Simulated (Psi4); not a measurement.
Pair of molecules, SMILES O with SMILES O, pulled apart as rigid monomers along the line of their centres of mass from the B3LYP-D3(BJ)/def2-TZVP minimum (SMILES order as in the coordinates).
Starting geometry (charge 0, multiplicity 1):
```csv
atom,x (Å),y (Å),z (Å)
O,-0.0923,0.2460,0.6045
H,0.7779,0.2731,0.1918
H,-0.5507,-0.4981,0.1986
O,0.2695,-0.3682,3.4119
H,0.1093,-0.0922,2.4952
H,-0.1261,0.3173,3.9581
```

Method: Psi4 with SAPT0/jun-cc-pV(D+d)Z.

```json
[
 {"O1···H5 (Å)": "1.74", "electrostatics (kJ/mol)": "-55.1", "exchange (kJ/mol)": "63.6", "induction (kJ/mol)": "-18.0", "dispersion (kJ/mol)": "-8.9", "total": "-18.4"},
 {"O1···H5 (Å)": "1.93", "electrostatics (kJ/mol)": "-38.4", "exchange (kJ/mol)": "[?]", "induction (kJ/mol)": "-9.6", "dispersion (kJ/mol)": "[?]", "total": "-21.7"},
 {"O1···H5 (Å)": "2.22", "electrostatics (kJ/mol)": "-24.3", "exchange (kJ/mol)": "11.2", "induction (kJ/mol)": "-3.9", "dispersion (kJ/mol)": "-2.9", "total": "-19.8"},
 {"O1···H5 (Å)": "2.70", "electrostatics (kJ/mol)": "-13.1", "exchange (kJ/mol)": "1.9", "induction (kJ/mol)": "-1.0", "dispersion (kJ/mol)": "-1.1", "total": "-13.3"},
 {"O1···H5 (Å)": "3.48", "electrostatics (kJ/mol)": "-6.3", "exchange (kJ/mol)": "0.1", "induction (kJ/mol)": "-0.2", "dispersion (kJ/mol)": "-0.3", "total": "-6.7"}
]
```

Fill in the missing entries.


- 1.93, exchange (kJ/mol): 31.9
- 1.93, dispersion (kJ/mol): -5.6
